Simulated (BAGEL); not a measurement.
**MgNH3S (SMILES [NH2][Mg][SH]): HF/STO-3G (density fitting with qzvpp-jkfit)**

What is the vertical singlet–triplet gap of MgNH3S at HF/STO-3G (density fitting with qzvpp-jkfit)? 

Program for the calculation: BAGEL 1.2.2.

4 further runs of the same task are left out: 4 set aside as unsound or not needed.

## 1. Starting point

MgNH3S: 6 atoms, total charge 0, spin state singlet. SMILES: `[NH2][Mg][SH]`. The shape is that of a PBE0-D4/def2-TZVP optimisation.

Bond lengths: N1–Mg2 1.879 Å, Mg2–S3 2.290 Å, N1–H4 1.009 Å, N1–H5 1.009 Å, S3–H6 1.345 Å. Angles: N1–Mg2–S3 179.2°, Mg2–N1–H4 126.4°, Mg2–N1–H5 126.4°, Mg2–S3–H6 92.8°, H4–N1–H5 107.3°.

## 2. The energy at HF/STO-3G (density fitting with qzvpp-jkfit)

File input.json:

```json
{ "bagel": [

{
  "title": "molecule",
  "basis": "sto-3g",
  "df_basis": "qzvpp-jkfit",
  "angstrom": true,
  "geometry": [
    { "atom": "N", "xyz": [   -1.031800,    0.193600,   -1.115500 ] },
    { "atom": "Mg", "xyz": [    0.046800,   -0.000500,    0.410900 ] },
    { "atom": "S", "xyz": [    1.337700,   -0.230500,    2.288600 ] },
    { "atom": "H", "xyz": [   -1.178500,    1.042600,   -1.640300 ] },
    { "atom": "H", "xyz": [   -1.568300,   -0.532800,   -1.565300 ] },
    { "atom": "H", "xyz": [    2.436200,   -0.536400,    1.575500 ] }
  ]
},
{ "title": "hf" },
{ "title": "print", "file": "orbitals.molden", "orbitals": true }

]}
```

Launch:

```bash
$ BAGEL_NUM_THREADS=1 BAGEL input.json > input.out
```

The program printed:

```text
* using 1 threads per process

  ===============================================================
  ===============================================================

  *** Geometry ***

  { "atom" : "N", "xyz" : [     -1.949819,      0.365851,     -2.107989 ] },
  { "atom" : "Mg", "xyz" : [      0.088439,     -0.000945,      0.776488 ] },
  { "atom" : "S", "xyz" : [      2.527887,     -0.435582,      4.324827 ] },
  { "atom" : "H", "xyz" : [     -2.227042,      1.970228,     -3.099718 ] },
  { "atom" : "H", "xyz" : [     -2.963657,     -1.006846,     -2.957988 ] },
  { "atom" : "H", "xyz" : [      4.603751,     -1.013649,      2.977264 ] },

  Number of auxiliary basis functions:      371

  Since a DF basis is specified, we compute 2- and 3-index integrals:
    o Being stored without compression. Storage requirement is 0.002 GB

  Number of basis functions:       26
  Number of electrons      :       38

    * METHOD: MOLECULE                             0.08

  *** RHF ***

  === Nuclear Repulsion ===
   107.9545772252

      * DIIS with orbital gradients will be used.

  === RHF iteration (sto-3g) ===
      0       -645.73340463          0.01831148           0.01
      1       -645.80997565          0.00392677           0.01
      2       -645.81376518          0.00079624           0.01
      3       -645.81400767          0.00011895           0.01
      4       -645.81401447          0.00002394           0.01
      5       -645.81401476          0.00000436           0.01
      6       -645.81401476          0.00000065           0.01
      7       -645.81401477          0.00000014           0.01
      8       -645.81401477          0.00000002           0.01
      9       -645.81401477          0.00000001           0.01
    * SCF iteration converged.

    * Permanent dipole moment:
           (    0.220586,    -0.025339,     0.616231) a.u.

    * METHOD: HF                                   0.13

    * METHOD: PRINT                                0.00

  ===============================================================
```

It took 0.36 s on 1 thread of Intel Xeon 6975P-C (Granite Rapids), shared host.

## 3. The triplet, same level

File input.json:

```json
{ "bagel" : [

{
  "title" : "molecule",
  "basis" : "sto-3g",
  "df_basis" : "qzvpp-jkfit",
  "angstrom" : true,
  "geometry" : [
    { "atom" : "N", "xyz" : [      -1.031800,       0.193600,      -1.115500 ] },
    { "atom" : "Mg", "xyz" : [       0.046800,      -0.000500,       0.410900 ] },
    { "atom" : "S", "xyz" : [       1.337700,      -0.230500,       2.288600 ] },
    { "atom" : "H", "xyz" : [      -1.178500,       1.042600,      -1.640300 ] },
    { "atom" : "H", "xyz" : [      -1.568300,      -0.532800,      -1.565300 ] },
    { "atom" : "H", "xyz" : [       2.436200,      -0.536400,       1.575500 ] }
  ]
},

{
  "title" : "uhf",
  "nopen" : 2
},

{
  "title" : "print",
  "file" : "orbitals.molden",
  "orbitals" : true
}

]}
```

Launch:

```bash
$ BAGEL_NUM_THREADS=1 BAGEL input.json > input.out
```

The program printed:

```text
* using 1 threads per process

  ===============================================================
  ===============================================================

  *** Geometry ***

  { "atom" : "N", "xyz" : [     -1.949819,      0.365851,     -2.107989 ] },
  { "atom" : "Mg", "xyz" : [      0.088439,     -0.000945,      0.776488 ] },
  { "atom" : "S", "xyz" : [      2.527887,     -0.435582,      4.324827 ] },
  { "atom" : "H", "xyz" : [     -2.227042,      1.970228,     -3.099718 ] },
  { "atom" : "H", "xyz" : [     -2.963657,     -1.006846,     -2.957988 ] },
  { "atom" : "H", "xyz" : [      4.603751,     -1.013649,      2.977264 ] },

  Number of auxiliary basis functions:      371

  Since a DF basis is specified, we compute 2- and 3-index integrals:
    o Being stored without compression. Storage requirement is 0.002 GB

  Number of basis functions:       26
  Number of electrons      :       38

    * METHOD: MOLECULE                             0.09

  *** Open-shell HF ***

  === Nuclear Repulsion ===
   107.9545772252

      * DIIS with orbital gradients will be used.

  === UHF iteration (sto-3g) ===
      0       -645.47309728          0.03589383           0.02
      1       -645.56914300          0.00829934           0.02
      2       -645.57617503          0.00219451           0.02
      3       -645.57696663          0.00070957           0.02
      4       -645.57721514          0.00010459           0.02
      5       -645.57723570          0.00004249           0.02
      6       -645.57724260          0.00001692           0.01
      7       -645.57724411          0.00000476           0.02
      8       -645.57724425          0.00000236           0.02
      9       -645.57724429          0.00000055           0.02
     10       -645.57724429          0.00000021           0.02
     11       -645.57724429          0.00000009           0.02
     12       -645.57724429          0.00000005           0.02
     13       -645.57724429          0.00000003           0.02
     14       -645.57724429          0.00000002           0.02
     15       -645.57724429          0.00000002           0.02
     16       -645.57724429          0.00000001           0.02
     17       -645.57724429          0.00000001           0.02
    * SCF iteration converged.

    * S^2 (UHF) is 2.0060

    * Permanent dipole moment:
           (   -1.487844,     0.288618,    -1.670248) a.u.

    * METHOD: UHF                                  0.41

    * METHOD: PRINT                                0.00

  ===============================================================
```

Wall time 0.69 s (1 thread of Intel Xeon 6975P-C (Granite Rapids), shared host).

## 4. What came out

At HF/STO-3G (density fitting with qzvpp-jkfit):

| quantity | value |
| --- | --- |
| singlet: total energy | -645.81401 Eh |
| singlet: dipole moment | 1.66 D |
| singlet: HOMO energy | -5.48 eV |
| singlet: LUMO energy | 9.85 eV |
| singlet: HOMO–LUMO gap | 15.34 eV |
| triplet: total energy | -645.57724 Eh |
| triplet: dipole moment | 5.73 D |
| triplet: ⟨S²⟩ | 2.006 |
| vertical energy of the triplet above the singlet | 6.443 eV |

In words: At this shape the triplet lies 6.44 eV (149 kcal/mol) above the singlet. In a minimal basis such a difference can be off by several eV, whatever the method.
